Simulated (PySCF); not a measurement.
formaldehyde (CH2O), SMILES C=O. Heavy atoms are numbered as in [CH2:1]=[O:2]. Hydrogens are named by the atom that carries them.

Geometry optimised at r2SCAN-D4/def2-TZVPD.

The numbers are results of B3LYP/def2-TZVPD run with PySCF, not measurements.

Mulliken values depend strongly on the basis, most of all with diffuse functions as here. Atomic charges (e), one atom of each kind:

```json
[
 {"atom": "C1 (CH2)", "meta-Löwdin": "(withheld)", "Mulliken": "-0.11", "IAO": "0.15"},
 {"atom": "O2", "meta-Löwdin": "(withheld)", "Mulliken": "-0.36", "IAO": "-0.36"},
 {"atom": "H on C1", "meta-Löwdin": "(withheld)", "Mulliken": "0.23", "IAO": "0.11"}
]
```

Task: Some entries are withheld; supply them. (An estimate is asked for; the answer gives what the named calculation found.)

Result: 
- C1 (CH2), meta-Löwdin: 0.19
- O2, meta-Löwdin: -0.35
- H on C1, meta-Löwdin: 0.08
